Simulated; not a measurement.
An input:

```yaml
crystal:
  lattice:
    - [-1.9565092298, 1.9625427896, 1.5865830019]
    - [1.9625427896, -1.9565092298, 1.5865830019]
    - [1.9523594554, 1.9523594554, -1.5792693138]
  atoms:
    - { symbol: Pa, position: [0.0, 0.0, 0.0] }
hamiltonian:
  xc: r2scan
  pseudopotentials:
    kind: paw_fr
    paw:
      Pa: "pseudopotentials/Pa.paw"
basis:
  ecutwfc: 500
  fft_grid_basis: typed
kpoints:
  mp_grid: { grid: [13, 13, 11], shift: [0, 0, 0] }
magnetization:
  noncollinear: true
  spin_orbit: true
scf:
  occupations: { method: fermi_dirac, width: 0.1 }
```

Terminal output

```
band count auto-derived: 32, from the close of a first SCF at 22 (N_el = 13.0; filled up to band 13; 22 by the electrons, moments and atoms)
Engine: dft, x86_64-unknown-linux-gnu
Pseudopotentials: kind: paw_fr
Pseudopotential: Pa, paw_fr, valence charge 13, recommended cutoff 500 eV (meta_gga) 
Functional definition: r2SCAN
  parameter k0 = 0.174
  parameter k1 = 0.065
  parameter a1 = 4.9479
  exchange = r2scan_x(k0 = k0, k1 = k1, a1 = a1)
  correlation = r2scan_c
non-collinear run that drives no moment, with spin-orbit: no starting moment large enough to seed its density (crystal.atoms[].spin), no starting occupations that ask for one, no magnetisation constraint and no magnetic field, so the semilocal B_xc is pinned to zero
this run first makes a single point of its starting geometry on two collinear spin channels, or without spin where it has no moments, for its own SCFs to start from. `scf.lower_state_search: off` leaves that single point out
Crystal: 1 atoms, lattice volume = 24.317 Å³
Basis set: ecut = 500 eV, 625 PW (Γ), exchange–correlation on 96×96×96 points (64 copies of the dense FFT grid, shifted against one another)
Bands: 16, of which v1, the nominal top of the filled ones, is band 7 counted from 1 (6 counted from 0)
Symmetry: 4 space group operations
Space group: C2/m (ITA 12), of the structure as read, at distance tolerance 2.9e-5 Å
k-points: 504 of 1859
Non-local potential: Pa, projectors of the file, l = 0: 3, l = 1: 2, l = 2: 2, l = 3: 3
PAW form: soft (Blöchl's): semilocal exchange-correlation on the pseudo side does not see the compensation charge
PAW frozen core: Pa, regenerated for the run's functional (the file was generated under x = pbe(κ = 0.804, μ = 0.2195149727645171), c = pbe(β = 0.06672455060314922))
PAW one-centre angular grid: Pa, 2702 points (default); XC on 160 Gauss nodes
Initial density: superposition of atomic densities (chi_scale 0.1, normalization cell)
Initial wavefunctions: pseudopotential atomic-orbital guess
Functional: x = r2scan, c = r2scan; τ floored in thin density (d = 2e-4 eV/Å³)
SCF iter   1: F=—  HF=-13658.177655 eV  |F-HF|=—  |Δ(HF+E_count)|=         —  Δρ=6.58e-2  dr2=1.26e0  dr2_τ=1.58e-2  ethr=3.10e-3  ⟨swp⟩=5.8  Hψ=42222  notcnv=0  defer=3
SCF iter   2: F=—  HF=-13657.762818 eV  |F-HF|=—  |Δ(HF+E_count)|=   4.15e-1  Δρ=3.76e-2  dr2=4.13e-1  dr2_τ=9.96e-3  ethr=3.10e-3  ⟨swp⟩=3.0  Hψ=18342  notcnv=0  defer=515
SCF iter   3: F=—  HF=-13657.599003 eV  |F-HF|=—  |Δ(HF+E_count)|=   1.64e-1  Δρ=2.62e-3  dr2=9.15e-4  dr2_τ=7.52e-5  ethr=3.10e-3  ⟨swp⟩=2.5  Hψ=15109  notcnv=0  defer=515
SCF iter   4: F=—  HF=-13657.609619 eV  |F-HF|=—  |Δ(HF+E_count)|=         —  Δρ=6.87e-3  dr2=4.51e-3  dr2_τ=7.48e-4  ethr=7.04e-6  ⟨swp⟩=2.4  Hψ=17837  notcnv=0  defer=298
...
SCF iter   1: F=—  HF=-13627.166841 eV  |F-HF|=—  |Δ(HF+E_count)|=         —  Δρ=1.69e-2  dr2=4.22e-2  dr2_τ=3.95e-5  dr2_m=0.00e0 (ungated)  ethr=3.29e-4  |M|=0.00e0 ∫|m|=0.00e0 μB  |m|>n=0.0e0 m-floor=0.0e0 τ_xc=0.0e0  β_m=0.30  ⟨swp⟩=1.5  Hψ=52253  notcnv=0
SCF iter   2: F=—  HF=-13627.165730 eV  |F-HF|=—  |Δ(HF+E_count)|=   1.11e-3  Δρ=9.03e-3  dr2=9.20e-3  dr2_τ=3.94e-4  dr2_m=0.00e0 (ungated)  ethr=3.25e-4  |M|=0.00e0 ∫|m|=0.00e0 μB  |m|>n=0.0e0 m-floor=0.0e0 τ_xc=0.0e0  β_m=0.45  ⟨swp⟩=2.0  Hψ=12137  notcnv=0
SCF iter   3: F=—  HF=-13627.167962 eV  |F-HF|=—  |Δ(HF+E_count)|=   2.23e-3  Δρ=3.79e-3  dr2=1.88e-3  dr2_τ=1.58e-5  dr2_m=0.00e0 (ungated)  ethr=7.07e-5  |M|=0.00e0 ∫|m|=0.00e0 μB  |m|>n=0.0e0 m-floor=0.0e0 τ_xc=0.0e0  β_m=0.49  ⟨swp⟩=1.0  Hψ=8064  notcnv=0
SCF iter   4: F=—  HF=-13627.168351 eV  |F-HF|=—  |Δ(HF+E_count)|=   3.89e-4  Δρ=1.80e-4  dr2=6.26e-6  dr2_τ=7.18e-8  dr2_m=0.00e0 (ungated)  ethr=1.45e-5  |M|=0.00e0 ∫|m|=0.00e0 μB  |m|>n=0.0e0 m-floor=0.0e0 τ_xc=0.0e0  β_m=0.60  ⟨swp⟩=2.0  Hψ=11348  notcnv=0
SCF iter   5: F=—  HF=-13627.168355 eV  |F-HF|=—  |Δ(HF+E_count)|=   3.34e-6  Δρ=5.42e-5  dr2=5.70e-7  dr2_τ=3.21e-9  dr2_m=0.00e0 (ungated)  ethr=4.82e-8  |M|=0.00e0 ∫|m|=0.00e0 μB  |m|>n=0.0e0 m-floor=0.0e0 τ_xc=0.0e0  β_m=0.73  ⟨swp⟩=2.9  Hψ=12568  notcnv=0
SCF iter   6: F=-13627.168355 eV  HF=-13627.168355 eV  |F-HF|=4.21e-9  |Δ(HF+E_count)|=   4.37e-7  Δρ=8.03e-6  dr2=1.60e-8  dr2_τ=2.10e-10  dr2_m=0.00e0 (ungated)  ethr=7.69e-10  |M|=0.00e0 ∫|m|=0.00e0 μB  |m|>n=0.0e0 m-floor=0.0e0 τ_xc=0.0e0  ⟨swp⟩=4.8  Hψ=28951  notcnv=0
SCF 2 converged in 6 iterations: F = -13627.168355 eV  dr2 = 1.60e-8
SCF converged after 6 iterations
Magnetization: |M| = 0.0000 μB,  M = (+0.0000, +0.0000, +0.0000) μB
Absolute magnetization: 0.0000 μB (∫|m|)
  site 0: m = (+0.0000, +0.0000, +0.0000) μB, |m| = 0.0000 μB  (R = 1.31 Å)
Free energy (F): -13627.168355 eV
Harris-Foulkes:  -13627.168355 eV  (|F-HF|=4.21e-9)
Internal energy: -13627.101398 eV  (E = F + TS)
E sigma→0 (E₀):  -13627.134876 eV
Entropy (-TS):   -0.066957 eV (-66.957 meV/atom)
Fermi energy:    20.774464 eV
--- Per-component energies (eV) ---
  E_band       = 58.580216
  E_kinetic    = 252.377105
  E_local      = -270.882317  (includes V_loc(G=0)·N_el)
  E_nonlocal   = 184.123905
  E_hartree    = 89.119555
  E_xc         = -221.573216
  E_vxc        = -197.280999  (∫ρ·V_xc dr)
  E_paw        = -12449.654578  (= ΣΔE_a)
  E_vpaw       = -98.598819  (= ΣTr[D̂ρ^β])
  E_aug_tail   = 0.000002  (compensation charges beyond the density's cutoff)
  E_vtau       = 10.604196  (kinetic-family band-sum trace: ∫τ·v_τ [+ j·A + Jᵃ·Aᵃ] dr)
  E_ewald      = -1210.827571
  E_core_change = 0.215717  (= ΣΔE_core)
  E_smearing   = -0.066957  (= −TS)
  E_closure    = 0.000000  (closes the sum)
  Σ components = -13627.168355   (vs F -13627.168355, Δ=0.00e0)
--- Band table (eV; the first three rows and the last of 504) ---
  k-point 0: bands = ["-22.3077", "-22.3077", "-3.2234", "-3.2234", "5.8392", "5.8392", "6.3135", "6.3135", "16.0025", "16.0025", "20.2887", "20.2887", "20.3357", "20.3357", "20.3978", "20.3978", "21.5926", "21.5926", "22.8236", "22.8236", "23.1845", "23.1845", "23.2981", "23.2981", "24.2051", "24.2051", "24.2482", "24.2482", "24.3938", "24.3938", "24.5691", "24.5691"]
  k-point 1: bands = ["-22.2694", "-22.2694", "-3.3105", "-3.3105", "5.5150", "5.5150", "6.2027", "6.2027", "16.5108", "16.5108", "19.9984", "19.9984", "20.3037", "20.3037", "20.8526", "20.8526", "21.6188", "21.6188", "22.8265", "22.8265", "22.9783", "22.9783", "23.3662", "23.3662", "23.7247", "23.7247", "24.2259", "24.2259", "24.4072", "24.4072", "25.5354", "25.5354"]
  k-point 2: bands = ["-22.1650", "-22.1650", "-3.5555", "-3.5555", "4.6703", "4.6703", "6.0762", "6.0762", "17.4054", "17.4054", "20.0352", "20.0352", "20.2590", "20.2590", "21.4250", "21.4250", "21.7134", "21.7134", "22.6636", "22.6636", "22.9834", "22.9834", "23.2832", "23.2832", "23.7190", "23.7190", "24.1756", "24.1756", "24.2497", "24.2497", "27.1410", "27.1410"]
  k-point 503: bands = ["-21.3828", "-21.3828", "-4.8780", "-4.8780", "2.1673", "2.1673", "3.7021", "3.7021", "16.3529", "16.3529", "17.0839", "17.0839", "21.5528", "21.5528", "21.9952", "21.9952", "22.0900", "22.0900", "22.5039", "22.5039", "23.2849", "23.2849", "23.5944", "23.5944", "23.6943", "23.6943", "30.4854", "30.4854", "31.0345", "31.0345", "31.6596", "31.6596"]
```

The run behind this took 35 s of wall time on 4 threads (processor not recorded). The program was a development build.
